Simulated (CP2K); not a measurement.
# AM1 run of BOF (fluoro(oxo)borane)

Aim: the vertical singlet–triplet gap of BOF (fluoro(oxo)borane) at AM1, from 2 runs. 

The calculation is run with CP2K 2026.2.

4 further runs of the same task are left out: 2 that didn't finish, 2 set aside as unsound or not needed.

## Step 1: The system as given

BOF: 3 atoms, total charge 0, spin state singlet. SMILES: `O=BF`. Geometry: relaxed at PBE0-D4/def2-TZVP.

Bond lengths: O1–B2 1.206 Å, B2–F3 1.282 Å. Angles: O1–B2–F3 180.0°.

## Step 2: The energy at AM1

Input file molecule.inp:

```
&GLOBAL
  PROJECT_NAME molecule
  RUN_TYPE ENERGY
  PRINT_LEVEL MEDIUM
&END GLOBAL
&FORCE_EVAL
  METHOD QS
  &DFT
    CHARGE 0
    MULTIPLICITY 1
    ! Quickstep
    &QS
      METHOD AM1
      EPS_DEFAULT 1.0E-10
      &SE
        &COULOMB
          CUTOFF [angstrom] 50
          RC_RANGE [angstrom] 0
        &END COULOMB
        &EXCHANGE
          CUTOFF [angstrom] 50
          RC_RANGE [angstrom] 0
        &END EXCHANGE
      &END SE
    &END QS
    ! cluster boundary conditions
    &POISSON
      PERIODIC NONE
      POISSON_SOLVER ANALYTIC
    &END POISSON
    ! SCF settings
    &SCF
      SCF_GUESS ATOMIC
      EPS_SCF 1.0E-07
      MAX_SCF 100
      ADDED_MOS 8
      &DIAGONALIZATION
        ALGORITHM STANDARD
      &END DIAGONALIZATION
      &MIXING
        METHOD DIRECT_P_MIXING
        ALPHA 0.4
      &END MIXING
    &END SCF
    ! extra output
    &PRINT
      &MOMENTS
        PERIODIC F
        REFERENCE COM
        MAX_MOMENT 1
      &END MOMENTS
      &MO ON
        ENERGIES T
        OCCUPATION_NUMBERS T
        NDIGITS 6
        &EACH
          QS_SCF 0
        &END EACH
        ADD_LAST NUMERIC
      &END MO
      &HIRSHFELD OFF
      &END HIRSHFELD
    &END PRINT
  &END DFT
  &SUBSYS
    &CELL
      ABC [angstrom] 14 13.1 13
      PERIODIC NONE
    &END CELL
    &COORD
      O      7.993250     5.979050     6.984850
      B      7.030450     6.532550     6.514850
      F      6.006750     7.120950     6.015150
    &END COORD
  &END SUBSYS
&END FORCE_EVAL
```

Command:

```sh
$ OMP_NUM_THREADS=1 cp2k.psmp molecule.inp > molecule.out
```

What it wrote, cut to the lines that bear on the results:

```text
CP2K| version string:                                       CP2K version 2026.2
[...]
 GLOBAL| Method name                                                        CP2K
[...]
 GLOBAL| Run type                                                         ENERGY
[...]
 *** WARNING in qs_environment.F:2210 :: More added MOs requested than     ***
 *** available. The full set of unoccupied MOs will be used. Use           ***
 *** 'ADDED_MOS -1' to always use all available MOs and to get rid of this ***
[...]
                             - Atoms:                                          3
[...]
                             - Spherical basis functions:                     12
[...]
 Number of electrons:                                                         16
[...]
     1 P_Mix/Diag. 0.40E+00    0.0     0.58914600       -28.8660313189 -2.89E+01
[...]
    17 DIIS/Diag.  0.34E-07    0.0     0.00000004       -32.2591491723 -5.68E-14
  *** SCF run converged in    17 steps ***
  Core-core repulsion energy [eV]:                            587.93281883596444
  Core Hamiltonian energy [eV]:                             -1452.93602680988965
  Two-electron integral energy [eV]:                          -25.62576607709264
  Electronic energy [eV]:                                   -1465.74890984843614
  Total energy [eV]:                                         -877.81609101247159
  Atomic reference energy [eV]:                               871.39374682300399
  Heat of formation [kcal/mol]:                              -148.10278710829164
[...]
 SE_DIPOLE| Moment [Debye]          1.31811451      -0.75782523       0.64346586
 SE_DIPOLE| Derivative [a.u.]       0.00000000       0.00000000       0.00000000
 ENERGY| Total FORCE_EVAL ( QS ) energy [hartree]            -32.259149172267144
[...]
```

It took 0.26 s on 1 thread of Arm Neoverse V1, shared host.

## Step 3: The triplet at the same level

Input file job.inp:

```
&GLOBAL
 PROJECT_NAME job
 RUN_TYPE ENERGY
 PRINT_LEVEL MEDIUM
&END GLOBAL

&FORCE_EVAL
 METHOD Quickstep
 &DFT
  MULTIPLICITY 3
  UKS T
  # Quickstep
  &QS
   METHOD AM1
   EPS_DEFAULT 1.0E-10
   &SE
    &COULOMB
     CUTOFF [angstrom] 50
     RC_RANGE [angstrom] 0
    &END COULOMB
    &EXCHANGE
     CUTOFF [angstrom] 50
     RC_RANGE [angstrom] 0
    &END EXCHANGE
   &END SE
  &END QS
  # no periodic images
  &POISSON
   PERIODIC NONE
   POISSON_SOLVER ANALYTIC
  &END POISSON
  &SCF
   SCF_GUESS ATOMIC
   EPS_SCF 1.0E-07
   MAX_SCF 100
   ADDED_MOS 8
   &DIAGONALIZATION
    ALGORITHM STANDARD
   &END DIAGONALIZATION
   &MIXING
    METHOD DIRECT_P_MIXING
    ALPHA 0.4
   &END MIXING
  &END SCF
  # extra output
  &PRINT
   &MOMENTS
    PERIODIC F
    REFERENCE COM
    MAX_MOMENT 1
   &END MOMENTS
   &MO ON
    ENERGIES T
    OCCUPATION_NUMBERS T
    NDIGITS 6
    &EACH
     QS_SCF 0
    &END EACH
    ADD_LAST NUMERIC
   &END MO
   &HIRSHFELD OFF
   &END HIRSHFELD
  &END PRINT
 &END DFT
 &SUBSYS
  &CELL
   ABC 14 13.1 13
   PERIODIC NONE
  &END CELL
  &COORD
   O      7.993250     5.979050     6.984850
   B      7.030450     6.532550     6.514850
   F      6.006750     7.120950     6.015150
  &END COORD
 &END SUBSYS
&END FORCE_EVAL
```

Command:

```sh
$ OMP_NUM_THREADS=1 cp2k.psmp -i job.inp > job.out 2>&1
```

What it wrote, cut to the lines that bear on the results:

```text
CP2K| version string:                                       CP2K version 2026.2
[...]
 GLOBAL| Method name                                                        CP2K
[...]
 GLOBAL| Run type                                                         ENERGY
[...]
 *** WARNING in qs_environment.F:2191 :: More ADDED_MOs requested for beta ***
 *** spin than available.                                                  ***
 *** WARNING in qs_environment.F:2210 :: More added MOs requested than     ***
 *** available. The full set of unoccupied MOs will be used. Use           ***
 *** 'ADDED_MOS -1' to always use all available MOs and to get rid of this ***
[...]
                             - Atoms:                                          3
[...]
                             - Spherical basis functions:                     12
[...]
 Number of electrons:                                                          9
[...]
     1 P_Mix/Diag. 0.40E+00    0.0     0.62477502       -28.8660313189 -2.89E+01
[...]
    21 DIIS/Diag.  0.69E-07    0.0     0.00000008       -32.0576189258 -3.06E-13
  *** SCF run converged in    21 steps ***
  Core-core repulsion energy [eV]:                            587.93281883596444
  Core Hamiltonian energy [eV]:                             -1439.91973511410129
  Two-electron integral energy [eV]:                          -40.69051567805836
  Electronic energy [eV]:                                   -1460.26499295313033
  Total energy [eV]:                                         -872.33217411716589
  Atomic reference energy [eV]:                               871.39374682300399
  Heat of formation [kcal/mol]:                               -21.64064921836463
[...]
 SE_DIPOLE| Moment [Debye]          0.07220696      -0.04117764       0.03516138
 SE_DIPOLE| Derivative [a.u.]       0.00000000       0.00000000       0.00000000
 ENERGY| Total FORCE_EVAL ( QS ) energy [hartree]            -32.057618925800668
[...]
```

Run time: 0.28 s. Hardware: 1 thread of Arm Neoverse V1, shared host.

## Step 4: Summary of results

At AM1:

| quantity | value |
| --- | --- |
| singlet: total energy | -32.25915 Eh |
| singlet: dipole moment | 1.65 D |
| singlet: HOMO energy | -13.57 eV |
| singlet: LUMO energy | 1.51 eV |
| singlet: HOMO–LUMO gap | 15.07 eV |
| singlet: heat of formation | -148.1 kcal/mol |
| triplet: total energy | -32.05762 Eh |
| triplet: dipole moment | 0.09 D |
| triplet: HOMO energy (highest over α and β) | -7.61 eV |
| triplet: LUMO energy (lowest over α and β) | -3.47 eV |
| triplet: heat of formation | -21.6 kcal/mol |
| vertical energy of the triplet above the singlet | 5.484 eV |

At this shape the triplet lies 5.48 eV (126 kcal/mol) above the singlet.
